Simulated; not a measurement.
Job for the program: R-wB97X-V/def2-TZVPPD on C2H6O (SMILES COC) with ghost functions, monomers drawn apart or pushed together. Files ending in .json are basis or fitting sets from the Basis Set Exchange.

Input:
```yaml
crystal:
  periodic: [false, false, false]
  atoms:
    - {symbol: C, position_ang: [-1.66492147, 0.81492015, 4.99687386]}
    - {symbol: O, position_ang: [-0.58470700, -0.04910905, 4.63512569]}
    - {symbol: C, position_ang: [-0.72876504, -1.37254277, 5.15669821]}
    - {symbol: H, position_ang: [-1.73461469, 0.87585219, 6.08491931]}
    - {symbol: H, position_ang: [-2.60618606, 0.44320622, 4.58316606]}
    - {symbol: H, position_ang: [-1.44065124, 1.79394380, 4.58266546]}
    - {symbol: H, position_ang: [-0.78940373, -1.33066224, 6.24618534]}
    - {symbol: H, position_ang: [0.15283221, -1.93069713, 4.85400806]}
    - {symbol: H, position_ang: [-1.62631897, -1.84715993, 4.75120029]}
basis:
  gaussian:
    orbitals: def2-TZVPPD.json
    ghost_atoms:
      - {symbol: Ga, position_ang: [0.71687756, 0.24025665, 0.98543529]}
      - {symbol: H, position_ang: [1.97811339, -0.69683151, 1.11975860]}
      - {symbol: H, position_ang: [-0.60866573, -0.37568660, 0.37690629]}
      - {symbol: H, position_ang: [0.90053443, 1.80568383, 0.93432873]}
hamiltonian:
  xc: {name: wB97X-V}
scf: {lower_state_search: off}
```

The head of its log:

```
WARN dft: RAYON_NUM_THREADS=1 ignored (pool sized by the plan → 1); use --threads N
Functional definition: wB97X-V
these checks for a lower state are left out or cut short: stability, starts, cluster_reference, orbital_swaps, neighbouring_geometries, increment
integrals: 0.39 GiB planned
1412 factors; their error is unknown
integrals: 0.43 GiB planned
461 factors; integrals over basis functions are off by at most 3.6e-5 eV
mean field: 1.90 GiB planned
mean field evaluation 1: about -4216.2012 eV, gradient 3.6e1 eV
mean field evaluation 2: about -4217.0119 eV, gradient 3.3e1 eV
```

Problem. What total energy does the run end on?

Solution. -155.0376 hartree.
